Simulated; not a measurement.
Input (PBE0/def2-QZVPP): A basis named .json is the Basis Set Exchange file of that set.

Input:
```yaml
crystal:
  periodic: [false, false, false]
  atoms:
    - {symbol: C, position_ang: [-0.07275672, 1.12916893, 0.00212857]}
    - {symbol: S, position_ang: [-0.04234019, -0.64860717, -0.00102657]}
    - {symbol: H, position_ang: [1.30459006, -0.82487224, -0.00447189]}
    - {symbol: H, position_ang: [-1.11267682, 1.44681760, 0.00510357]}
    - {symbol: H, position_ang: [0.46310493, 1.48883727, 0.88953771]}
    - {symbol: H, position_ang: [0.45896518, 1.49191853, -0.88651564]}
basis:
  gaussian:
    orbitals: def2-QZVPP.json
hamiltonian:
  xc: {name: PBE0}
total_charge: 1
magnetization: {spin_polarized: true, initial_magnetization: 1}
```

End of the output:

```
Functional definition: PBE0
integrals: 0.11 GiB planned
803 factors; their error is unknown
mean field: 1.44 GiB planned
mean field evaluation 1: about -11914.9467 eV, gradient 4.6e1 eV
mean field evaluation 2: about -11905.4247 eV, gradient 5.6e1 eV
mean field evaluation 4: about -11924.3031 eV, gradient 2.6e0 eV
mean field evaluation 8: about -11924.3337 eV, gradient 6.8e-2 eV
mean field evaluation 16: about -11924.3442 eV, gradient 3.5e-5 eV
mean field -11924.34419327 eV, -438.2115664920 hartree, gradient 1.3e-5 eV, S^2 0.756090; 0 other end points of the search recorded, 0 dependent functions left out
reference -11924.34422167 eV, -438.2115675357 hartree; 13, 12 occupied and 234, 235 virtual orbitals, 803 factors
Total energy: -11924.34422167 eV, -438.2115675357 hartree
```
